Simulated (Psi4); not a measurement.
**CH4BN (SMILES [BH3-][N+]#C): BP86/pcseg-3 (density fitting, sweep point 4)**

What is the vertical ionisation energy of CH4BN at BP86/pcseg-3 (density fitting, sweep point 4)? The job is set up through a Python script.

Program for the calculation: Psi4 1.11.

8 further runs of the same task are left out: 4 that didn't finish, 4 set aside as unsound or not needed.

### Step 1. The system as given

CH4BN has 7 atoms, charge 0, and is taken as a singlet. SMILES: `[BH3-][N+]#C`. The coordinates come from a GFN2-xTB relaxation.

Bond lengths: B1–N2 1.446 Å, N2–C3 1.149 Å, B1–H4 1.191 Å, B1–H5 1.191 Å, B1–H6 1.191 Å, C3–H7 1.052 Å. Angles: B1–N2–C3 179.8°, N2–B1–H4 105.9°, N2–B1–H5 105.9°, N2–B1–H6 105.8°, N2–C3–H7 179.8°, H4–B1–H5 112.8°, H4–B1–H6 112.8°, H5–B1–H6 112.8°.

### Step 2. The energy at BP86/pcseg-3 (density fitting, sweep point 4)

ch4bn.py

```python
import psi4

psi4.set_memory(1600000000)
psi4.set_num_threads(1)
psi4.core.set_output_file('psi4.out', False)

mol = psi4.geometry("""
0 1
B     -0.679270     0.619350    -0.271430
N      0.343100    -0.317340     0.137940
C      1.158210    -1.058740     0.463380
H     -1.600190    -0.041380    -0.638300
H     -0.196850     1.266380    -1.147890
H     -0.931780     1.266950     0.696120
H      1.906790    -1.735220     0.760180
symmetry c1
""")

psi4.set_options({
    'basis': 'pcseg-3',
    'reference': 'rks',
    'puream': True,
    'scf_type': 'df',
    'dft_radial_points': 99,
    'dft_spherical_points': 590,
})

e = psi4.energy('bp86')
print(f'total energy {e:.8f} hartree = {e * 27.211386:.5f} eV')
```

The run is started by

```
$ python ch4bn.py
```

psi4.out:

```text
=> Loading Basis Set <=

    Name: PCSEG-3
    Role: ORBITAL
    Keyword: BASIS

         ---------------------------------------------------------
                                   SCF
                              RKS Reference
                        1 Threads,   1525 MiB Core
         ---------------------------------------------------------

  ==> Geometry <==

    Molecular point group: c1
    Full point group: C1

    Geometry (in Angstrom), charge = 0, multiplicity = 1:

       Center              X                  Y                   Z               Mass
    ------------   -----------------  -----------------  -----------------  -----------------
         B           -0.932566525948     0.852451683653    -0.373063599276    11.009305360000
         N            0.089803474052    -0.084238316347     0.036306400724    14.003074004430
         C            0.904913474052    -0.825638316347     0.361746400724    12.000000000000
         H           -1.853486525948     0.191721683653    -0.739933599276     1.007825032230
         H           -0.450146525948     1.499481683653    -1.249523599276     1.007825032230
         H           -1.185076525948     1.500051683653     0.594486400724     1.007825032230
         H            1.653493474052    -1.502118316347     0.658546400724     1.007825032230

  Running in c1 symmetry.

  Rotational constants: A =      4.24567  B =      0.30915  C =      0.30914 [cm^-1]
  Rotational constants: A = 127281.88022  B =   9267.95363  C =   9267.81723 [MHz]
  Nuclear repulsion =   59.851435501977981

  Charge       = 0
  Multiplicity = 1
  Electrons    = 22
  Nalpha       = 11
  Nbeta        = 11

  ==> Algorithm <==

  SCF Algorithm Type is DF.
  DIIS enabled.
  MOM disabled.
  Fractional occupation disabled.
  Guess Type is SAD.
  Energy threshold   = 1.00e-06
  Density threshold  = 1.00e-06
  Integral threshold = 1.00e-12

  ==> Primary Basis <==

  Basis Set: PCSEG-3
    Blend: PCSEG-3
    Number of shells: 92
    Number of basis functions: 312
    Number of Cartesian functions: 380
    Spherical Harmonics?: true
    Max angular momentum: 4

  ==> DFT Potential <==

   => LibXC <=

    Version 7.1.2

   => Composite Functional: BP86 <=

    BP86 GGA Exchange-Correlation Functional

    Deriv               =              1
    GGA                 =           TRUE
    Meta                =          FALSE

    Exchange Hybrid     =          FALSE
    MP2 Hybrid          =          FALSE

   => Exchange Functionals <=

    1.0000     XC_GGA_X_B88

   => Correlation Functionals <=

    1.0000     XC_GGA_C_P86

   => LibXC Density Thresholds  <==

    XC_GGA_C_P86:  1.00E-15
    XC_GGA_X_B88:  1.00E-15

   => Molecular Quadrature <=

    Radial Scheme          =       TREUTLER
    Pruning Scheme         =           NONE
    Nuclear Scheme         =       TREUTLER

    Blocking Scheme        =         OCTREE
    BS radius alpha        =              1
    Pruning alpha          =              1
    Radial Points          =             99
    Spherical Points       =            590
    Total Points           =         393250
    Total Blocks           =           2817
    Max Points             =            256
    Max Functions          =            291
    Weights Tolerance      =       1.00E-15

   => Loading Basis Set <=

    Name: (PCSEG-3 AUX)
    Role: JKFIT
    Keyword: DF_BASIS_SCF

  ==> Integral Setup <==

  DFHelper Memory: AOs need 0.227 GiB; user supplied 0.227 GiB.
  SCF_SUBTYPE=INCORE selected. In-core MEM_DF algorithm will be used.
  Using in-core AOs.

  ==> MemDFJK: Density-Fitted J/K Matrices <==

    J tasked:                   Yes
    K tasked:                    No
    wK tasked:                   No
    Memory [MiB]:               232
    Algorithm:                 Core
    Schwarz Cutoff:           1E-12
    Mask sparsity (%):       4.7687
    Fitting Condition:        1E-10

   => Auxiliary Basis Set <=

  Basis Set: (PCSEG-3 AUX)
    Blend: DEF2-UNIVERSAL-JKFIT
    Number of shells: 99
    Number of basis functions: 299
    Number of Cartesian functions: 351
    Spherical Harmonics?: true
    Max angular momentum: 4

  Cached 33.3% of DFT collocation blocks in 0.860 [GiB].

  Minimum eigenvalue in the overlap matrix is 1.3525620888E-05.
  Reciprocal condition number of the overlap matrix is 1.3411490743E-06.
    Using symmetric orthogonalization.

  ==> Pre-Iterations <==

  SCF Guess: Superposition of Atomic Densities via on-the-fly atomic UHF (no occupation information).

   -------------------------
    Irrep   Nso     Nmo
   -------------------------
     A        312     312
   -------------------------
    Total     312     312
   -------------------------

  ==> Iterations <==

                           Total Energy        Delta E     RMS |[F,P]|

   @DF-RKS iter SAD:  -119.47887400819900   -1.19479e+02   0.00000e+00
   @DF-RKS iter   1:  -119.63193733850231   -1.53063e-01   3.09012e-03 ADIIS/DIIS
   @DF-RKS iter   2:  -117.92990608205707    1.70203e+00   6.13019e-03 ADIIS/DIIS
   @DF-RKS iter   3:  -120.00771924183529   -2.07781e+00   1.47884e-03 ADIIS/DIIS
   @DF-RKS iter   4:  -120.09224263097741   -8.45234e-02   7.28476e-04 ADIIS/DIIS
   @DF-RKS iter   5:  -120.11499897418680   -2.27563e-02   1.17412e-04 ADIIS/DIIS
   @DF-RKS iter   6:  -120.11533285547804   -3.33881e-04   7.86737e-05 DIIS
   @DF-RKS iter   7:  -120.11574253305348   -4.09678e-04   1.14447e-05 DIIS
   @DF-RKS iter   8:  -120.11574775533680   -5.22228e-06   1.56775e-06 DIIS
   @DF-RKS iter   9:  -120.11574784862502   -9.32882e-08   5.17206e-07 DIIS
  Energy and wave function converged.

  ==> Post-Iterations <==

   Electrons on quadrature grid:
      Ntotal   =   21.9999999351 ; deviation = -6.490e-08

    Orbital Energies [Eh]
    ---------------------

    Doubly Occupied:

       1A    -14.094103     2A     -9.995540     3A     -6.451772
       4A     -0.913504     5A     -0.617979     6A     -0.554626
       7A     -0.404491     8A     -0.404467     9A     -0.355760
      10A     -0.258922    11A     -0.258881

    Virtual:

      12A     -0.079542    13A     -0.079507    14A     -0.012454
      15A      0.010414    16A      0.042051    17A      0.042054
      18A      0.042510    19A      0.078535    20A      0.078559
      21A      0.089657    22A      0.105193    23A      0.105276
      24A      0.149702    25A      0.157560    26A      0.197722
      27A      0.197838    28A      0.201715    29A      0.201735
      30A      0.203730    31A      0.253949    32A      0.295209
      33A      0.295254    34A      0.297199    35A      0.321339
      36A      0.323682    37A      0.324040    38A      0.358331
      39A      0.358613    40A      0.362391    41A      0.419112
      42A      0.419318    43A      0.469444    44A      0.478913
      45A      0.479945    46A      0.498612    47A      0.499033
      48A      0.556034    49A      0.557459    50A      0.557952
      51A      0.575718    52A      0.576250    53A      0.613852
      54A      0.654579    55A      0.654803    56A      0.696895
      57A      0.722872    58A      0.723421    59A      0.732281
      60A      0.764739    61A      0.765247    62A      0.786786
      63A      0.819967    64A      0.820249    65A      0.845946
      66A      0.851159    67A      0.851365    68A      0.942075
      69A      0.986640    70A      0.987062    71A      1.050330
      72A      1.076308    73A      1.076534    74A      1.113525
      75A      1.176416    76A      1.176885    77A      1.177385
      78A      1.205715    79A      1.408007    80A      1.408194
      81A      1.424922    82A      1.427770    83A      1.428320
      84A      1.456071    85A      1.456822    86A      1.458215
      87A      1.515981    88A      1.516451    89A      1.620000
      90A      1.620718    91A      1.659371    92A      1.718935
      93A      1.719344    94A      1.810998    95A      1.824852
      96A      1.825620    97A      1.864663    98A      1.878987
      99A      1.886948   100A      1.887614   101A      1.971670
     102A      1.972823   103A      1.990824   104A      1.999917
     105A      2.000757   106A      2.022257   107A      2.032736
     108A      2.040083   109A      2.040367   110A      2.119983
     111A      2.122974   112A      2.192383   113A      2.194346
     114A      2.311576   115A      2.311899   116A      2.398045
     117A      2.400333   118A      2.407869   119A      2.443027
     120A      2.448921   121A      2.449019   122A      2.489091
     123A      2.513929   124A      2.514591   125A      2.521206
     126A      2.581855   127A      2.638499   128A      2.646402
     129A      2.647854   130A      2.698773   131A      2.807607
     132A      2.819262   133A      2.819988   134A      2.883363
     135A      2.884034   136A      2.885128   137A      2.978403
     138A      3.134733   139A      3.137581   140A      3.195751
     141A      3.298811   142A      3.299591   143A      3.340030
     144A      3.367440   145A      3.369749   146A      3.383779
     147A      3.564885   148A      3.578462   149A      3.578584
     150A      3.682309   151A      3.727628   152A      3.728928
     153A      3.954851   154A      3.957120   155A      4.046292
     156A      4.175044   157A      4.176854   158A      4.251742
     159A      4.254315   160A      4.319364   161A      4.384113
     162A      4.384511   163A      4.570005   164A      4.570771
     165A      4.593053   166A      4.793182   167A      4.814418
     168A      4.815021   169A      4.955277   170A      4.999624
     171A      4.999946   172A      5.052369   173A      5.057308
     174A      5.058237   175A      5.164587   176A      5.311288
     177A      5.312397   178A      5.391589   179A      5.392273
     180A      5.565333   181A      5.565821   182A      5.579070
     183A      5.613925   184A      5.765806   185A      5.766766
     186A      6.028900   187A      6.029438   188A      6.036440
     189A      6.168386   190A      6.170462   191A      6.181128
     192A      6.226547   193A      6.252338   194A      6.374814
     195A      6.375506   196A      6.437825   197A      6.437839
     198A      6.462396   199A      6.596091   200A      6.598233
     201A      6.627943   202A      6.647148   203A      6.647247
     204A      6.764745   205A      6.764842   206A      6.772066
     207A      6.936292   208A      6.936455   209A      6.940594
     210A      7.024465   211A      7.024508   212A      7.150560
     213A      7.151329   214A      7.400161   215A      7.400215
     216A      7.465278   217A      7.603394   218A      7.649754
     219A      7.661124   220A      7.661643   221A      7.690569
     222A      7.690750   223A      7.703914   224A      7.800511
     225A      7.801923   226A      7.835223   227A      7.880889
     228A      7.881215   229A      7.904394   230A      7.970676
     231A      7.979985   232A      8.184618   233A      8.185926
     234A      8.484184   235A      8.484645   236A      8.525386
     237A      8.550730   238A      8.551150   239A      8.554385
     240A      8.745388   241A      8.796418   242A      8.799848
     243A      8.955164   244A      8.955730   245A      8.959136
     246A      9.073519   247A      9.073983   248A      9.147208
     249A      9.147783   250A      9.187743   251A      9.218613
     252A      9.256081   253A      9.256821   254A      9.272653
     255A      9.389662   256A      9.390394   257A      9.390863
     258A      9.762775   259A      9.763464   260A      9.813889
     261A      9.815134   262A      9.896138   263A      9.969342
     264A     10.065867   265A     10.252767   266A     10.253289
     267A     10.324208   268A     10.324604   269A     10.409851
     270A     10.410928   271A     10.613770   272A     10.615936
     273A     10.616493   274A     11.056373   275A     11.057293
     276A     11.222918   277A     11.260479   278A     11.472881
     279A     11.473265   280A     11.653474   281A     11.877555
     282A     11.877846   283A     13.518261   284A     13.518839
     285A     13.847509   286A     13.848318   287A     13.942327
     288A     16.040770   289A     16.040950   290A     17.011313
     291A     17.011461   292A     17.225867   293A     18.676031
     294A     18.676418   295A     19.060466   296A     19.060790
     297A     19.187391   298A     19.260622   299A     19.264159
     300A     19.264749   301A     19.386929   302A     19.387256
     303A     19.389345   304A     19.626657   305A     19.626904
     306A     19.823374   307A     19.944950   308A     19.945256
     309A     20.416698   310A     20.817758   311A     27.083709
     312A     33.314522

    Final Occupation by Irrep:
              A
    DOCC [    11 ]
    NA   [    11 ]
    NB   [    11 ]

  @DF-RKS Final Energy:  -120.11574784862502

   => Energetics <=

    Nuclear Repulsion Energy =             59.8514355019779813
    One-Electron Energy =                -278.4976362804788437
    Two-Electron Energy =                 116.3762597835039116
    DFT Exchange-Correlation Energy =     -17.8458068536280798
    Empirical Dispersion Energy =           0.0000000000000000
    VV10 Nonlocal Energy =                  0.0000000000000000
    Total Energy =                       -120.1157478486250199

Computation Completed

Properties will be evaluated at   0.000000,   0.000000,   0.000000 [a0]

Properties computed using the SCF density matrix

 Multipole Moments:

 ------------------------------------------------------------------------------------
     Multipole            Electronic (a.u.)      Nuclear  (a.u.)        Total (a.u.)
 ------------------------------------------------------------------------------------

 L = 1.  Multiply by 2.5417464519 to convert [e a0] to [Debye]
 Dipole X            :          2.2003143           -0.8313729            1.3689415
 Dipole Y            :         -2.0177216            0.7708137           -1.2469079
 Dipole Z            :          0.8807775           -0.3347067            0.5460708
 Magnitude           :                                                    1.9305371

 ------------------------------------------------------------------------------------

	total time  =         50 seconds =       0.83 minutes
```

The script printed:

```text
total energy -120.11574785 hartree = -3268.51598 eV
```

Run time: 52 s. Hardware: 1 thread of Intel Xeon Platinum 8488C (Sapphire Rapids), shared host; peak memory 1.3 GiB.

(Continued in part 2 of 2.)
